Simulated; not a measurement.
Input file:

```yaml
crystal:
  periodic: [false, false, false]
  atoms:
    - {symbol: C, position_ang: [0.000000, 0.000000, 0.000000]}
    - {symbol: H, position_ang: [0.000000, 0.000000, 1.140358]}
basis:
  gaussian: {orbitals: def2-SVPD}
total_charge: 1
magnetization: {spin_polarized: false, initial_magnetization: 2}
correlation: {active_space: {window: {electrons: 4, orbitals: 4}, states: [{multiplicity: 3, weights: []}]}}
```

```sh
$ dft run in.yaml --threads 1 --pin off --events-out ev --progress --plain --max-ram 2393MiB
```

Question: One thing in this input was set wrong on purpose, beside settings that are merely unusual. What is the gravest fault, and what does the program do?

Answer: Impossible set of states or weights. How the run ends: refused.
```
Error: set 0 has no weights, but each of its states needs one positive weight
```

Timing: the run behind this (2 atoms in its input) lasted 0.03 s of wall time on one thread of Intel Xeon Platinum 8581C. The host was shared, and the program was a development build.
